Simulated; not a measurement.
Results of PBEsol (PAW) for chalcopyrite CdSnP2.

Run with plane-wave cutoff 520 eV, 8×8×8 k mesh, Fermi–Dirac smearing 0.01 eV, scalar-relativistic PAW data made under PBE.

Shape and atoms are relaxed at each volume.

Pressure at four volumes; x = ln(V/25.055 Å³). One pressure is withheld.

| V (Å³/atom) | x | P (GPa) |
|---|---|---|
| 24.052 | -0.0409 | 2.90 |
| 25.055 | 0.0000 | -0.02 |
| 25.556 | 0.0198 | -1.24 |
| 26.057 | 0.0392 | ? |

Task: Pass a parabola P(x) through the three rows shown, estimate the bulk modulus and its pressure derivative near zero pressure, and predict the withheld pressure.

Result: Slopes between the rows: (-0.02 − (2.90))/(0.0000 − (-0.0409)) = -71.39 and (-1.24 − (-0.02))/(0.0198 − (0.0000)) = -61.62 GPa. Their difference over the span 0.0607 is c = 9.77/0.0607 = 161.0 GPa, so P(x) = 2.90 + (-71.39)(x − (-0.0409)) + 161.0 (x − (-0.0409))(x − (0.0000)). At the middle row B = −dP/dx = −[-71.39 + 161.0 × 0.0409] = 64.8 GPa, and B′ = dB/dP = 2c/B = 5.0. At x = 0.0392 the parabola gives -2.31 GPa; the run gives -2.34 GPa. The Birch–Murnaghan fit to the energies at all volumes has B0 = 64.9 GPa and B′ = 4.7.

Note: the relaxation could not lower the start's symmetry, so the cell can be a saddle point above a distorted one.

Spin–orbit coupling is not included.

The program is a quantum-chemistry and plane-wave code.
